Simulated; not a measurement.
Input file:

```yaml
crystal:
  periodic: [false, false, false]
  atoms:
    - {symbol: Si, position_ang: [0.000000, 0.017809, 1.534798]}
    - {symbol: As, position_ang: [0.000000, -0.026897, -0.630834]}
    - {symbol: H, position_ang: [0.000000, 1.226230, 2.395086]}
    - {symbol: H, position_ang: [0.000000, -1.223246, 2.346849]}
    - {symbol: H, position_ang: [0.000000, 1.500097, -0.617182]}
basis:
  gaussian: {orbitals: STO-3G}
total_charge: 1
magnetization: {spin_polarized: false, initial_magnetization: 1}
correlation: {method: sc_nevpt2, electrons: outside_noble_gas, active_space: {window: {electrons: 3, orbitals: 3}, states: [{multiplicity: 2, irrep: T2g, weights: [1]}]}}
scf: {lower_state_search: off}
```

```sh
$ dft run in.yaml --threads 1 --pin off --events-out ev --progress --plain --max-ram 2393MiB
```

(1) How does this run end?

Answers

(1) Stopped by an error. The input was made wrong on purpose (irrep not in the group), so the run isn't a sound calculation of what was asked.
```
these checks for a lower state are left out or cut short: stability, starts, cluster_reference, orbital_swaps, neighbouring_geometries, increment
the irreps are read with x along [0.000, 1.000, 0.000], y along [0.000, 0.000, 1.000] and z along [1.000, 0.000, 0.000] of the geometry given
428 factors; integrals over basis functions are off by at most 5.3e-8 eV
mean field evaluation 1: about -67929.9136 eV, gradient 1.0e1 eV
mean field evaluation 2: about -67929.9132 eV, gradient 1.0e1 eV
mean field evaluation 4: about -67930.4531 eV, gradient 1.0e0 eV
mean field evaluation 8: about -67930.4668 eV, gradient 6.0e-3 eV
mean field -67930.46679608 eV, -2496.3986098318 hartree, gradient 5.6e-6 eV, S^2 0.750000; 0 other end points of the search recorded, 0 dependent functions left out
reference -67930.46679608 eV, -2496.3986098318 hartree; 25, 24 occupied and 5, 6 virtual orbitals, 428 factors
Error: the irrep T2g is not accepted for these orbitals, which take A', A'', or 1 to 2
```

Run time: the run behind this (5 atoms in its input) lasted 0.15 s of wall time on one thread of Arm Neoverse V2. The host was shared, so the time is rough. The program was a development build.
